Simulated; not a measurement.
A calculation on chalcopyrite AgAlS₂ returned lattice constant a 5.553 Å, lattice parameter c 10.408 Å, cohesive energy 4.63 eV/atom.

Problem. Which level of theory produced these numbers?
A. r²SCAN
B. LDA
C. PBE-D3(BJ)
D. r²SCAN+rVV10

Solution. B, LDA

The others give: PBE-D3(BJ) 5.680 Å, 10.326 Å, 4.11 eV/atom; r²SCAN 5.730 Å, 10.347 Å, 4.00 eV/atom; r²SCAN+rVV10 5.708 Å, 10.293 Å, 4.16 eV/atom.

Unless a cell is named, each level is at its own relaxed cell (LDA 20.06, PBE-D3(BJ) 20.82, r²SCAN 21.23, r²SCAN+rVV10 20.96 Å³/atom).

The program's density-functional and Hartree–Fock values are scalar-relativistic unless marked +SOC, with PAW data made under PBE.
